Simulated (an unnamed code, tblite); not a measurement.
Forces on C5⁺ at its PBE-D4/def2-SVP geometry. Total charge 1; doublet.

The xTB rows come from tblite. At PBE-D4/def2-TZVP the gap within one spin of the charge 1 doublet nearly closes, so an electron or hole may be smeared out by delocalisation error. The structure comes from a short search, and lower isomers may exist.

GFN1-xTB (tblite), largest force 2.20 eV/Å:

```xyz
5
positions Å, forces eV/Å
C     0.000    0.000    0.002    0.000    0.001   -0.009
C    -2.058   -1.565   -0.060    1.751    1.331    0.051
C    -1.035   -0.788   -0.030   -1.266   -0.962   -0.032
C     1.035    0.788    0.030    1.264    0.961    0.040
C     2.058    1.566    0.059   -1.749   -1.331   -0.050
```

GFN2-xTB (tblite), largest force 2.48 eV/Å:

```
C 0.000 0.001 -0.009
C 1.975 1.501 0.057
C -1.217 -0.925 -0.031
C 1.216 0.924 0.039
C -1.973 -1.501 -0.056
```

PBE-D4/def2-TZVP (unnamed code), largest force 0.70 eV/Å:

```
C -0.001 0.001 -0.002
C 0.554 0.421 0.020
C 0.007 0.005 -0.002
C -0.006 -0.006 -0.003
C -0.555 -0.422 -0.012
```

Wall times with 5 atoms in the input: PBE-D4/def2-TZVP single point in the unnamed code, 3.7 s on 4 threads, on Arm Neoverse V2. Time covers all that its run computed. The hosts were shared, and the unnamed code was a development build.
